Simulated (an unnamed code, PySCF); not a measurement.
Complex: NH3 (SMILES N) (first 4 atoms) with NH3 (SMILES N); geometry from B3LYP-D3(BJ)/def2-TZVP.
(charge 0, multiplicity 1):
```csv
atom,x (Å),y (Å),z (Å)
N,-0.2029,-0.0362,0.2507
H,0.0198,0.1317,1.2308
H,0.6132,-0.4550,-0.1813
H,-0.3397,0.8660,-0.1911
N,-0.0804,0.0749,3.4659
H,-0.9030,-0.5153,3.4090
H,0.6192,-0.4267,4.0009
H,-0.3335,0.9020,3.9942
```

Quantity: the interaction energy.

Monomers are frozen at their geometry in the pair; levels with a basis set take the counterpoise correction.

Frozen-core correlation. CBS: X⁻³ extrapolation of the correlation energy, Hartree–Fock from the larger set.

The values were computed with the unnamed code (Gaussian basis) for Hartree–Fock, density functionals and correlated methods; PySCF for the dispersion terms. Values without a source in brackets are computed.

Costs are ratios of core time to PBE/def2-TZVPPD (roughly 1.3 s), for whole runs (searches for the state included, and forces where a run took them) on one shared machine, so rough; each difference counts from -3.17 kcal/mol (MP2/CBS(aug-cc-pVTZ, aug-cc-pVQZ) + ΔCCSD(T)/aug-cc-pVTZ, a level with limits of its own).

A star marks coupled-cluster runs past 200 virtual orbitals, where the program's memory plan changes under this machine's limit, so their costs aren't comparable with smaller runs.

| level | basis functions | cost | difference (kcal/mol) |
|---|---|---|---|
| SVWN5/def2-TZVPPD | 176 | ×0.8 | -2.15 |
| revPBE/def2-TZVPPD | 176 | ×1 | 1.43 |
| PBE/def2-TZVPPD | 176 | ×1 | 0.11 |
| BLYP-D3(BJ)/def2-TZVPPD | 176 | ×1 | 0.15 |
| B3LYP-D3(BJ)/def2-TZVPPD | 176 | ×1 | -0.05 |
| BHLYP/def2-TZVPPD | 176 | ×1 | 0.48 |
| r2SCAN/def2-TZVPPD | 176 | ×2 | 0.21 |
| r2SCAN-D3(BJ)/def2-TZVPPD | 176 | ×2 | -0.01 |
| CAM-B3LYP-D3(BJ)/def2-TZVPPD | 176 | ×2 | -0.18 |
| B97M-V/def2-TZVPPD | 176 | ×3 | 0.05 |
| CCSD(T)/aug-cc-pVDZ | 100 | ×5 | 0.56 |
| CCSD(T)/aug-cc-pVTZ | 230 | ×70* | 0.17 |

The unnamed code is a quantum-chemistry and plane-wave program.
